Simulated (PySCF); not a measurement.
# Basis set benchmark on one molecule

Molecule: `C([N+]#[C-])=C`, C₃H₃N.

Atoms are numbered as in `[C-:1]#[N+:2][CH:3]=[CH2:4]` (H(Xn): hydrogen on atom n). Ha(C4) is cis to N2; Hb(C4) is trans to N2.

Geometry PBE0-D3(BJ)/def2-SVP throughout; GIAO in PySCF, gas phase, one conformer, non-relativistic; equivalent atoms averaged; functional PBE0.

Reference values (estimated from measurements, as parent shift plus tabulated substituent increments; solution, not stated per compound (mostly CDCl3 or CCl4); Pretsch, Buehlmann, Badertscher, Structure Determination of Organic Compounds, 4th ed. (2009)): δ(C3) = 119.4 ppm, δ(C4) = 120.6 ppm. Computed shifts are taken against TMS, calculated as an isolated molecule at each level.

Task: How do the basis sets STO-3G, 6-31G, pcSseg-0, 6-31G*, def2-SVP, cc-pVDZ, pcSseg-1, aug-cc-pVDZ, 6-311+G(2d,p), def2-TZVP, cc-pVTZ, IGLO-III, pcSseg-2 perform against the reference? Times are CPU seconds on shared hosts with different chips, so compare them loosely.

Result: 
```csv
basis set,functions,C3,C4,mean abs. error C,core-s
STO-3G,23,104.6,108.9,13.2,1.2
6-31G,42,118.7,120.6,0.4,2.3
pcSseg-0,42,133.0,136.9,15.0,1.5
6-31G*,62,115.9,117.4,3.3,2.9
def2-SVP,71,119.1,121.3,0.5,3.1
cc-pVDZ,71,120.8,121.3,1.0,2.4
pcSseg-1,83,127.3,128.9,8.1,4.9
aug-cc-pVDZ,119,120.3,120.4,0.5,4.1
"6-311+G(2d,p)",126,125.1,126.1,5.6,5.8
def2-TZVP,142,126.0,126.9,6.5,7.1
cc-pVTZ,162,125.2,126.1,5.6,6.4
IGLO-III,170,129.1,130.3,9.7,6.7
pcSseg-2,186,130.2,131.4,10.8,11
```

For ¹³C the closest is 6-31G (0.4 ppm, with def2-SVP, aug-cc-pVDZ practically level) and the furthest pcSseg-0 (15.0 ppm). Where a smaller basis beats a larger one, errors probably cancel; the largest sets show where the functional converges. One molecule is a small sample, and vibrational and solvent effects are absent from the calculation.

A small basis that lands close on one nucleus may do so by chance; judge by the trend and by all nuclei.

Hardware used for the timed runs behind this: one thread of various Arm Neoverse and Intel Xeon processors. The machines were shared with other jobs.
